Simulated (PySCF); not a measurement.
# BH3O− (SMILES [BH2-]O): RPA/STO-3G

Aim: the energy change on altering one bond length of BH3O− at RPA/STO-3G, from 2 runs. The job is set up through a Python script.

The calculation is run with PySCF 2.14.0.

### Step 1. The system as given

BH3O−: 5 atoms, total charge -1, spin state doublet. As SMILES, `[BH2-]O`. The shape comes from GFN2-xTB, which is rough for such elements, and wasn't checked as a minimum.

Bond lengths: B1–O2 1.527 Å, B1–H3 1.267 Å, B1–H4 1.267 Å, O2–H5 0.963 Å. Angles: B1–O2–H5 108.2°, O2–B1–H3 111.7°, O2–B1–H4 111.8°, H3–B1–H4 109.5°.

### Step 2. The energy at RPA/STO-3G

input.py reads:

```python
from pyscf import gto, scf
from pyscf.gw.urpa import URPA

mol = gto.M(
    atom='''
B       -0.558550      -0.234200       0.180320
O        0.255120       1.054670       0.280220
H        0.033680      -1.207330       0.735040
H       -0.823360      -0.530130      -1.022660
H        1.093110       0.916990      -0.172930
''',
    basis='sto-3g',
    verbose=3,
    spin=1,
    max_memory=1860,
    charge=-1,
)

calc0 = scf.UHF(mol)
calc0.conv_tol = 1e-10
calc0.kernel()
if not calc0.converged:
    calc0 = calc0.newton().run(calc0.mo_coeff, calc0.mo_occ)

rpa = URPA(calc0, frozen=2)
rpa.kernel()
e_exx = calc0.e_tot
e_tot = e_exx + rpa.e_corr
print(f'total energy: {e_tot:.8f} hartree')
```

On the command line:

```
$ OMP_NUM_THREADS=1 python input.py
```

Standard output:

```text
converged SCF energy = -99.7346517863651  <S^2> = 0.75599067  2S+1 = 2.0059817
E(URPA) = -99.8288805354586  E_corr = -0.0910369201240412  E_hf = -99.7378436153346
total energy: -99.82568871 hartree
```

Wall time 0.66 s (1 thread of Intel Xeon 6975P-C (Granite Rapids), shared host); peak memory 0.12 GiB.

### Step 3. The distorted shape, same level

run.py reads:

```python
from pyscf import gto
from pyscf.gw.urpa import URPA

molecule = gto.Mole()
molecule.atom = '''
B     -1.269214     0.933537    -0.485333
O     -0.455544     2.222407    -0.385433
H      0.033680    -1.207330     0.735040
H     -1.534024     0.637607    -1.688313
H      0.382446     2.084727    -0.838583
'''
molecule.spin = 1
molecule.basis = 'sto-3g'
molecule.charge = -1
molecule.verbose = 3
molecule.max_memory = 1860
molecule.build()

hf = molecule.UHF()
hf.conv_tol = 1e-10
hf.kernel()
if not hf.converged:
    hf = hf.newton().run(hf.mo_coeff, hf.mo_occ)

rpa = URPA(hf, frozen=2)
rpa.kernel()
e_exx = hf.e_tot
energy = e_exx + rpa.e_corr
print('Final energy', energy)
```

On the command line:

```
$ OMP_NUM_THREADS=1 python run.py
```

Standard output:

```text
converged SCF energy = -99.534593122025  <S^2> = 1.3072753  2S+1 = 2.4958168
E(URPA) = -99.6254304474899  E_corr = -0.0875972676575484  E_hf = -99.5378331798324
Final energy -99.62219038968259
```

It took 0.67 s on 1 thread of Intel Xeon 6975P-C (Granite Rapids), shared host; peak memory 0.12 GiB.

### Step 4. What came out

Level: RPA/STO-3G, 2 core orbitals frozen.

```
                                                                   quantity         value
                                                  first shape: total energy  -99.82569 Eh
    first shape: HOMO energy (Hartree–Fock orbitals) (highest over α and β)       2.84 eV
     first shape: LUMO energy (Hartree–Fock orbitals) (lowest over α and β)      19.16 eV
                              first shape: RPA correlation energy (valence)     -91.0 mEh
                                                          first shape: ⟨S²⟩         0.756
                                              distorted shape: total energy  -99.62219 Eh
distorted shape: HOMO energy (Hartree–Fock orbitals) (highest over α and β)       4.59 eV
 distorted shape: LUMO energy (Hartree–Fock orbitals) (lowest over α and β)      13.67 eV
                          distorted shape: RPA correlation energy (valence)     -87.6 mEh
                                                      distorted shape: ⟨S²⟩         1.307
          energy change with the B1–H3 bond stretched from 1.267 to 2.787 Å      5.537 eV
```

What this shows: With the B1–H3 bond stretched from 1.267 to 2.787 Å the energy rises by 5.54 eV (128 kcal/mol). The first shape isn't relaxed at this level, so the change isn't measured from a minimum. The HOMO of this anion lies above zero, so its frontier levels hang on the basis. Mulliken charges (first shape) of the mean-field density run from -0.46 on O2 to +0.06 on H5. The HOMO (first shape) lies at positive energy, 2.84 eV: the electron is unbound at this level or held by a compact basis; values depend on the basis. ⟨S²⟩ (distorted shape) is 1.31 where a pure doublet has 0.75: the reference is spin-contaminated. The HOMO (distorted shape) lies at positive energy, 4.59 eV: the electron is unbound at this level or held by a compact basis; values depend on the basis.
